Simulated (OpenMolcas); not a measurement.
**[C3H3]+ (SMILES c1c[cH+]1): CISD/ANO-XS-MB (DKH2, electric field -0.005 a.u., field axis z)**

Aim: the energy difference between two shapes of [C3H3]+ at CISD/ANO-XS-MB (DKH2, electric field -0.005 a.u., field axis z), from 2 runs. 

The calculation is run with OpenMolcas 26.06.

6 further runs of the same task are left out: 2 that didn't finish, 4 set aside as unsound or not needed.

### Step 1. The structure to begin with

[C3H3]+: 6 atoms, total charge +1, spin state singlet. As SMILES, `c1c[cH+]1`. The shape is that of a GFN2-xTB optimisation.

Bond lengths: C1–C2 1.378 Å, C1–C3 1.378 Å, C2–C3 1.378 Å, C1–H4 1.073 Å, C2–H5 1.073 Å, C3–H6 1.074 Å. Angles: C1–C2–C3 60.0°, C2–C1–C3 60.0°, C1–C3–C2 60.0°, C1–C2–H5 150.2°, C3–C2–H5 149.8°, C2–C1–H4 149.9°, C3–C1–H4 150.0°, C1–C3–H6 149.9°, C2–C3–H6 150.1°.

### Step 2. The energy at CISD/ANO-XS-MB (DKH2, electric field -0.005 a.u., field axis z)

mol.input

```
&GATEWAY
 Coord
 6
 bohr
 C     -1.37177109    -0.16977300    -0.59184332
 C      1.15250617     0.39769286    -0.87959192
 C      0.21839565    -0.22826002     1.46890301
 H     -3.22287121    -0.39491497    -1.39042269
 H      2.71281524     0.93507428    -2.05931015
 H      0.51092525    -0.53983806     3.45224617
 Basis = ANO-XS-MB
 Group = NoSym

&SEWARD
 Relativistic = R02O02
 Expert

&FFPT
 Dipole
 Z 0.005

&SCF
 Charge = 1
 PrOrbitals = 0

&MOTRA
 Frozen = 3

&GUGA
 Electrons = 14
 Spin = 1
 Inactive = 7
 Active = 0
 CIAll = 1

&CPF
 SDCI
```

Started as:

```console
$ export MOLCAS_MEM=1860
$ pymolcas mol.input > mol.log
```

Standard output:

```text
--- Start Module: gateway ---
[...]
--- Stop Module: gateway /rc=_RC_ALL_IS_WELL_ ---
[...]
 ###    WARNING:  EXPERT option is ON!                                       ###
 ###############################################################################
               SEWARD will generate:
[...]
      Basis functions           18
[...]
       Convergence after  11 Iterations
[...]
::    Total SCF energy                               -114.5484164496
[...]
      Total spin, S                                     0.0000000000
[...]
      *** WARNING: Default frozen orbitals is overwritten by user input.
      *** Default values:   3
[...]
--- Start Module: guga ---
[...]
--- Stop Module: guga /rc=_RC_ALL_IS_WELL_ ---
--- Start Module: cpf ---
[...]
      Active orbitals                            0       0
[...]
      Spin quantum number                      0.0
[...]
     FINAL CI ENERGY          -114.70351567
     FINAL CORRELATION ENERGY   -0.15509922  REFERENCE ENERGY    -114.54841645
[...]
     REL. CI ENERGY           -114.70351567
[...]
      Total electronic charge=   20.000000
      Total            charge=    1.000000
[...]
      Dipole Moment (debye):
      Origin of the operator (angstrom)=   -0.0001   -0.0001   -0.0004
                   X= -5.2555E-03               Y=  3.3213E-02               Z= -2.7379E-01           Total=  2.7585E-01
      Quadrupole Moment (debye*angstrom):
[...]
--- Stop Module: cpf /rc=_RC_ALL_IS_WELL_ ---
[...]
```

Wall time 2.5 s (1 thread of Intel Xeon Platinum 8488C (Sapphire Rapids), shared host); peak memory 0.37 GiB.

### Step 3. The distorted shape

mol.inp

```
>>> EXPORT MOLCAS_PRINT=2

&GATEWAY
 Coord
 6
 bohr
 C     -1.40177805    -0.21851470    -0.56978644
 C      1.17746000     0.38471044    -0.85536941
 C      0.23682237    -0.25484469     1.44051555
 H     -3.23457240    -0.36443557    -1.38419415
 H      2.70345164     0.94873322    -2.06002824
 H      0.56821608    -0.53968499     3.42850176
 Basis=ANO-XS-MB
 Group=NoSym

&SEWARD
 Relativistic=R02O02
 Expert

&FFPT
 Dipole
 Z 0.005

&SCF
 Charge=1
 PrOrbitals=0

&MOTRA
 Frozen=3

&GUGA
 Electrons=14
 Spin=1
 Inactive=7
 Active=0
 CIAll=1

&CPF
 SDCI
```

Started as:

```console
$ export MOLCAS_MEM=1860
$ pymolcas mol.inp > mol.log
```

Standard output:

```text
--- Start Module: gateway ---
[...]
--- Stop Module: gateway /rc=_RC_ALL_IS_WELL_ ---
[...]
 ###    WARNING:  EXPERT option is ON!                                       ###
 ###############################################################################
               SEWARD will generate:
[...]
      Basis functions           18
[...]
       Convergence after  12 Iterations
[...]
::    Total SCF energy                               -114.5458488725
[...]
      Total spin, S                                     0.0000000000
[...]
      *** WARNING: Default frozen orbitals is overwritten by user input.
      *** Default values:   3
[...]
--- Start Module: guga ---
[...]
--- Stop Module: guga /rc=_RC_ALL_IS_WELL_ ---
--- Start Module: cpf ---
[...]
      Active orbitals                            0       0
[...]
      Spin quantum number                      0.0
[...]
     FINAL CI ENERGY          -114.70097737
     FINAL CORRELATION ENERGY   -0.15512850  REFERENCE ENERGY    -114.54584887
[...]
     REL. CI ENERGY           -114.70097737
[...]
      Total electronic charge=   20.000000
      Total            charge=    1.000000
[...]
      Dipole Moment (debye):
      Origin of the operator (angstrom)=    0.0025   -0.0138    0.0023
                   X= -1.8985E-02               Y=  1.1604E-01               Z= -3.8042E-01           Total=  3.9818E-01
      Quadrupole Moment (debye*angstrom):
[...]
--- Stop Module: cpf /rc=_RC_ALL_IS_WELL_ ---
[...]
```

Wall time 2.6 s (1 thread of Intel Xeon Platinum 8488C (Sapphire Rapids), shared host); peak memory 0.37 GiB.

### Step 4. Results

At CISD/ANO-XS-MB (DKH2, electric field -0.005 a.u., field axis z), 3 core orbitals frozen:

```
                                                    quantity          value
                                   first shape: total energy  -114.70352 Eh
          first shape: HOMO–LUMO gap (Hartree–Fock orbitals)       17.00 eV
    first shape: correlation energy (3 core orbitals frozen)     -155.1 mEh
                               distorted shape: total energy  -114.70098 Eh
      distorted shape: HOMO–LUMO gap (Hartree–Fock orbitals)       16.81 eV
distorted shape: correlation energy (3 core orbitals frozen)     -155.1 mEh
                      energy change with the atoms displaced       0.069 eV
```

With the atoms displaced the energy rises by 0.07 eV (6.7 kJ/mol). The first shape isn't relaxed at this level, so the change isn't measured from a minimum. The minimal basis adds a large error of its own.
